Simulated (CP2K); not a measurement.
# triplet CHCl3 at 3 levels

Wanted: a comparison of 3 runs (UHF/STO-3G, AM1, PM6) of triplet CHCl3. 

Program for the calculation: CP2K 2026.2.

7 further runs of the same task are left out: 5 that didn't finish, 2 set aside as unsound or not needed.

**1. Starting point**

CHCl3: 5 atoms, total charge 0, spin state triplet. SMILES of the parent species: `ClC(Cl)Cl`. The shape is that of a PBE0-D4/def2-TZVP optimisation. That shape belongs to the parent species and isn't relaxed for this state.

Bond lengths: Cl1–C2 1.759 Å, C2–Cl3 1.759 Å, C2–Cl4 1.759 Å, C2–H5 1.085 Å. Angles: Cl1–C2–Cl3 111.2°, Cl1–C2–Cl4 111.2°, Cl3–C2–Cl4 111.1°, Cl1–C2–H5 107.7°, Cl3–C2–H5 107.7°, Cl4–C2–H5 107.7°.

**2. The energy at UHF/STO-3G (run 1)**

Input file molecule.xyz:

```xyz
5

Cl    -0.671480     0.393200     1.545220
C      0.050100     0.086910    -0.029470
Cl     1.233860    -1.211460     0.056410
Cl    -1.182490    -0.256800    -1.236530
H      0.570000     0.988150    -0.335650
```

Input file job.inp:

```
&global
  project_name job
  run_type ENERGY
  print_level MEDIUM
&end

&force_eval
  method Quickstep
  &dft
    basis_set_file_name ./sto_3g.basis
    potential_file_name POTENTIAL
    multiplicity 3
    uks T
    &qs
      method GAPW
      eps_default 1.0E-10
    &end
    &mgrid
      cutoff 280
      rel_cutoff 50
      ngrids 4
    &end
    &poisson
      periodic NONE
      poisson_solver MULTIPOLE
    &end
    &scf
      scf_guess ATOMIC
      eps_scf 1.0E-06
      max_scf 30
      &ot
        minimizer DIIS
        preconditioner FULL_ALL
      &end
      &outer_scf
        eps_scf 1.0E-06
        max_scf 10
      &end
    &end
    &xc
      &xc_functional NONE
      &end
      &hf
        fraction 1
        &screening
          eps_schwarz 1.0E-10
        &end
        &memory
          max_memory 1050
        &end
      &end
    &end
    &print
      &moments
        periodic F
        reference COM
        max_moment 1
      &end
      &mo_cubes
        nlumo 1
        nhomo -1
        write_cube F
      &end
      &lowdin ON
      &end
      &hirshfeld OFF
      &end
      &mo_molden ON
        ndigits 8
        nlumo 1
      &end
    &end
  &end
  &subsys
    &cell
      abc 9.4 9.2 9.8
      periodic NONE
    &end
    &topology
      coord_file_name molecule.xyz
      coord_file_format XYZ
      &center_coordinates
      &end
    &end
    &kind Cl
      basis_set STO-3G
      potential ALL
      lebedev_grid 194
      radial_grid 100
    &end
    &kind C
      basis_set STO-3G
      potential ALL
      lebedev_grid 194
      radial_grid 100
    &end
    &kind H
      basis_set STO-3G
      potential ALL
      lebedev_grid 194
      radial_grid 100
    &end
  &end
&end
```

On the command line:

```
$ OMP_NUM_THREADS=1 cp2k.psmp -i job.inp -o job.out
```

Standard output:

```text
CP2K| version string:                                       CP2K version 2026.2
[...]
 GLOBAL| Method name                                                        CP2K
[...]
 GLOBAL| Run type                                                         ENERGY
[...]
 DFT| Spin unrestricted (spin-polarized) Kohn-Sham calculation               UKS
 DFT| Multiplicity                                                             3
[...]
 DFT| Charge                                                                   0
[...]
 QS| Method:                                                                GAPW
[...]
 QS| Density cutoff [a.u.]:                                                140.0
[...]
 QS| Relative density cutoff [a.u.]:                                        25.0
[...]
                             - Atoms:                                          5
[...]
                             - Spherical basis functions:                     33
[...]
 Number of electrons:                                                         30
[...]
     1 OT DIIS     0.15E+00    0.8     0.34451959     -1355.0081469380 -1.36E+03
[...]
    18 OT DIIS     0.15E+00    0.3     0.00000099     -1401.4148406604 -4.58E-04
  *** SCF run converged in    18 steps ***
[...]
  Overlap energy of the core charge distribution:               0.00000107063566
  Self energy of the core charge distribution:               -627.05049976804833
  Core Hamiltonian energy:                                   -785.26434840603588
  Hartree energy:                                             161.53615526646331
  Exchange-correlation energy:                                  0.00000000000000
  Hartree-Fock Exchange energy:                               -88.36244173393068
[...]
                     Mulliken Population Analysis
 #  Atom  Element  Kind  Atomic population (alpha,beta) Net charge  Spin moment
       1     Cl       1         8.588411     8.579314    -0.167725     0.009096
       2     C        2         3.410189     2.614619    -0.024808     0.795570
       3     Cl       1         8.981561     7.759205     0.259234     1.222356
       4     Cl       1         8.583831     8.588126    -0.171957    -0.004295
       5     H        3         0.436009     0.458735     0.105256    -0.022727
 # Total charge and spin       30.000000    28.000000    -0.000000     2.000000
[...]
  Dipole moment [Debye]
    X=  0.3348285E+01 Y= -0.5497655E+00 Z= -0.4546582E+00  Total=      3.4234444
[...]
 HOMO - LUMO gap [eV] :    9.635409
 ENERGY| Total FORCE_EVAL ( QS ) energy [hartree]          -1401.414840660359005
[...]
```

It took 26 s on 1 thread of Arm Neoverse V1, shared host; peak memory 0.47 GiB.

**3. A single-point energy at AM1 (run 2)**

Input file run.inp:

```
&GLOBAL
  PROJECT run
  RUN_TYPE ENERGY
  PRINT_LEVEL MEDIUM
&END GLOBAL

&FORCE_EVAL
  METHOD QS
  &DFT
    MULTIPLICITY 3
    UKS T
    ! Quickstep
    &QS
      METHOD AM1
      EPS_DEFAULT 1.0E-10
      &SE
        &COULOMB
          CUTOFF [angstrom] 50
          RC_RANGE [angstrom] 0
        &END COULOMB
        &EXCHANGE
          CUTOFF [angstrom] 50
          RC_RANGE [angstrom] 0
        &END EXCHANGE
      &END SE
    &END QS
    &POISSON
      PERIODIC NONE
      POISSON_SOLVER ANALYTIC
    &END POISSON
    ! self-consistent field
    &SCF
      SCF_GUESS ATOMIC
      EPS_SCF 1.0E-06
      MAX_SCF 50
      &OT
        MINIMIZER DIIS
        PRECONDITIONER FULL_SINGLE_INVERSE
      &END OT
      &OUTER_SCF
        EPS_SCF 1.0E-06
        MAX_SCF 10
      &END OUTER_SCF
    &END SCF
    ! extra output
    &PRINT
      &MOMENTS
        PERIODIC F
        REFERENCE COM
        MAX_MOMENT 1
      &END MOMENTS
      &MO_CUBES
        NLUMO 5
        NHOMO -1
        WRITE_CUBE F
      &END MO_CUBES
      &HIRSHFELD OFF
      &END HIRSHFELD
    &END PRINT
  &END DFT
  ! atoms, cell and kinds
  &SUBSYS
    &CELL
      ABC 10.4 10.2 10.8
      PERIODIC NONE
    &END CELL
    &COORD
      Cl    -0.671480     0.393200     1.545220
      C      0.050100     0.086910    -0.029470
      Cl     1.233860    -1.211460     0.056410
      Cl    -1.182490    -0.256800    -1.236530
      H      0.570000     0.988150    -0.335650
    &END COORD
    &TOPOLOGY
      &CENTER_COORDINATES
      &END CENTER_COORDINATES
    &END TOPOLOGY
  &END SUBSYS
&END FORCE_EVAL
```

On the command line:

```
$ OMP_NUM_THREADS=1 cp2k.psmp -i run.inp -o run.out
```

Standard output:

```text
CP2K| version string:                                       CP2K version 2026.2
[...]
 GLOBAL| Method name                                                        CP2K
[...]
 GLOBAL| Run type                                                         ENERGY
[...]
                             - Atoms:                                          5
[...]
                             - Spherical basis functions:                     17
[...]
 Number of electrons:                                                         14
[...]
     1 OT DIIS     0.80E-01    0.0     0.19188093       -43.6592145362 -4.37E+01
[...]
    39 OT DIIS     0.80E-01    0.0     0.00000088       -46.2996742937 -4.83E-10
  *** SCF run converged in    39 steps ***
  Core-core repulsion energy [eV]:                           1454.06798747925268
  Core Hamiltonian energy [eV]:                             -2043.23671925362896
  Two-electron integral energy [eV]:                        -1341.41895572841577
  Electronic energy [eV]:                                   -2713.94619711783707
  Total energy [eV]:                                        -1259.87820963858417
  Atomic reference energy [eV]:                              1262.24873741330566
  Heat of formation [kcal/mol]:                                54.66567346695741
[...]
 SE_DIPOLE| Moment [Debye]         -2.61518013       0.51669916       0.35948639
 SE_DIPOLE| Derivative [a.u.]       0.00000000       0.00000000       0.00000000
 *** WARNING in qs_scf_post_se.F:140 :: Printing of MO cube files not ***
 *** implemented for Semi-Empirical method.                           ***
 ENERGY| Total FORCE_EVAL ( QS ) energy [hartree]            -46.299674293669923
[...]
```

Run time: 1.5 s. Hardware: 1 thread of Arm Neoverse V1, shared host.

**4. The energy at PM6 (run 3)**

Input file molecule.pdb:

```
HETATM    1 Cl   MOL A   1      -0.671   0.393   1.545  1.00  0.00          CL
HETATM    2 C    MOL A   1       0.050   0.087  -0.029  1.00  0.00           C
HETATM    3 Cl   MOL A   1       1.234  -1.211   0.056  1.00  0.00          CL
HETATM    4 Cl   MOL A   1      -1.182  -0.257  -1.237  1.00  0.00          CL
HETATM    5 H    MOL A   1       0.570   0.988  -0.336  1.00  0.00           H
END
```

Input file gas.inp:

```
&GLOBAL
    PROJECT_NAME gas
    RUN_TYPE ENERGY
    PRINT_LEVEL MEDIUM
&END GLOBAL

&FORCE_EVAL
    METHOD Quickstep
    &DFT
        CHARGE 0
        MULTIPLICITY 3
        UNRESTRICTED_KOHN_SHAM T
        # Quickstep
        &QS
            METHOD PM6
            EPS_DEFAULT 1.0E-10
            &SE
                &COULOMB
                    CUTOFF [angstrom] 50
                    RC_RANGE [angstrom] 0
                &END COULOMB
                &EXCHANGE
                    CUTOFF [angstrom] 50
                    RC_RANGE [angstrom] 0
                &END EXCHANGE
            &END SE
        &END QS
        &POISSON
            PERIODIC NONE
            POISSON_SOLVER ANALYTIC
        &END POISSON
        # SCF settings
        &SCF
            SCF_GUESS ATOMIC
            EPS_SCF 1.0E-07
            MAX_SCF 40
            &OT ON
                MINIMIZER CG
                PRECONDITIONER FULL_SINGLE_INVERSE
            &END OT
            &OUTER_SCF
                EPS_SCF 1.0E-07
                MAX_SCF 10
            &END OUTER_SCF
        &END SCF
        &PRINT
            &MOMENTS
                PERIODIC F
                REFERENCE COM
                MAX_MOMENT 1
            &END MOMENTS
            &MO_CUBES
                NLUMO 3
                NHOMO -1
                WRITE_CUBE F
            &END MO_CUBES
            &HIRSHFELD OFF
            &END HIRSHFELD
        &END PRINT
    &END DFT
    # atoms, cell and kinds
    &SUBSYS
        &CELL
            ABC [angstrom] 18.4 18.2 18.8
            PERIODIC NONE
        &END CELL
        &TOPOLOGY
            COORD_FILE_NAME molecule.pdb
            COORD_FILE_FORMAT PDB
            CONN_FILE_FORMAT OFF
            &CENTER_COORDINATES
            &END CENTER_COORDINATES
        &END TOPOLOGY
    &END SUBSYS
&END FORCE_EVAL
```

On the command line:

```
$ OMP_NUM_THREADS=1 cp2k.psmp -i gas.inp -o gas.out
```

Standard output:

```text
CP2K| version string:                                       CP2K version 2026.2
[...]
 GLOBAL| Method name                                                        CP2K
[...]
 GLOBAL| Run type                                                         ENERGY
[...]
                             - Atoms:                                          5
[...]
                             - Spherical basis functions:                     32
[...]
 Number of electrons:                                                         14
[...]
     1 OT CG       0.80E-01    0.0     0.12060639       -30.0482246792 -3.00E+01
[...]
    26 OT CG       0.73E+00    0.0     0.00000006       -32.9317211453 -3.61E-12
  *** SCF run converged in    26 steps ***
  Core-core repulsion energy [eV]:                           1412.18081634694522
  Core Hamiltonian energy [eV]:                             -1413.46960631620072
  Two-electron integral energy [eV]:                        -1789.65783034505966
  Electronic energy [eV]:                                   -2308.29852148873078
  Total energy [eV]:                                         -896.11770514178545
  Atomic reference energy [eV]:                               898.61788941330531
  Heat of formation [kcal/mol]:                                57.65562354998978
[...]
 SE_DIPOLE| Moment [Debye]          1.10136907      -0.94166140       2.42007246
 SE_DIPOLE| Derivative [a.u.]       0.00000000       0.00000000       0.00000000
 *** WARNING in qs_scf_post_se.F:140 :: Printing of MO cube files not ***
 *** implemented for Semi-Empirical method.                           ***
 ENERGY| Total FORCE_EVAL ( QS ) energy [hartree]            -32.931721145298361
[...]
```

Run time: 1.5 s. Hardware: 1 thread of Arm Neoverse V1, shared host.

**5. The series**

| run | level | scheme | iteration cap | energy (Eh) | dipole moment (D) | wall time |
| --- | --- | --- | --- | --- | --- | --- |
| 1 | UHF/STO-3G | GAPW | 30 | -1401.414841 | 3.42 | 26 s |
| 2 | AM1 | – | 50 | -46.299674 | 2.69 | 1.5 s |
| 3 | PM6 | – | 40 | -32.931721 | 2.82 | 1.5 s |

**6. What came out**

```
                quantity          value
     run 3: total energy   -32.93172 Eh
    run 3: dipole moment         2.82 D
run 3: heat of formation  57.7 kcal/mol
```

The dipole moment (its size) runs from 2.69 D (AM1) to 3.42 D (UHF/STO-3G). The two ends differ in method and basis and Hamiltonian. In run 1 the basis is minimal, so the values are rough. Force-field and semi-empirical energies have zeros of their own, so their totals don't compare. All runs together took 29 s, the longest 26 s.
